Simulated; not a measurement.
Two isomers of C3H9NO: A = `CC(N)CO`, B = `COC(C)N`.

Isolated molecules relaxed with PBE0-D4/def2-TZVP; ΔE leaves out vibrations. CBS: MP2 limit from def2 TZ/QZ plus the TZ coupled-cluster correction, frozen cores. Functionals use def2-TZVPP. Each species was taken in one conformer, which may not be the lowest.

(1) Which is lower in electronic energy at CCSD(T)/CBS, and by how much? (Best estimate.)

(2) Give E(B) − E(A) in kJ/mol with HF/def2-TZVPP, B2PLYP, CCSD/def2-TZVPP, PBE-D4, ωB97M-V, r2SCAN-D4, LDA (SPW92). (Best estimate.)

(3) Does the order hold for the free energy at 298.15 K (harmonic terms from PBE0-D4)? (Estimate.)

Largest T1 diagnostic: 0.010.

Answers

(1) Computed: A, by 26.8 kJ/mol.

(2) The calculation gave: HF/def2-TZVPP 13.7, B2PLYP 20.3, CCSD/def2-TZVPP 25.0, PBE-D4 22.2, ωB97M-V 24.1, r2SCAN-D4 20.7, LDA (SPW92) 25.9. None reverses the order clearly.

(3) The calculation gave: Yes: G(B) − G(A) = +22.2 kJ/mol, for one conformer each.

At CCSD(T), def2-SVP lies −3.8 kJ/mol from the extrapolated value and def2-TZVPP −1.4 kJ/mol. Leaving LDA and LC-ωPBE aside and taking each functional with its dispersion term where it has one, the values, not all of them listed here, spread over 10.4 kJ/mol, from BLYP-D4 to PBE-QIDH. LDA lies +4.9 kJ/mol from PBE without D4.

Wall times of runs on species here (14 atoms): BLYP-D4/def2-TZVPP single point (2 runs), 2 to 2.4 s each; PBE-D4/def2-TZVPP single point (2 runs), 2.5 to 3.5 s each; wB97M-V/def2-TZVPP single point (2 runs), 10 to 14 s each; CCSD(T)/def2-TZVPP single point (2 runs), 3.5 to 5.1 min each. They ran on 4 threads of Arm Neoverse V2. The hosts were shared, and the program was a development build.
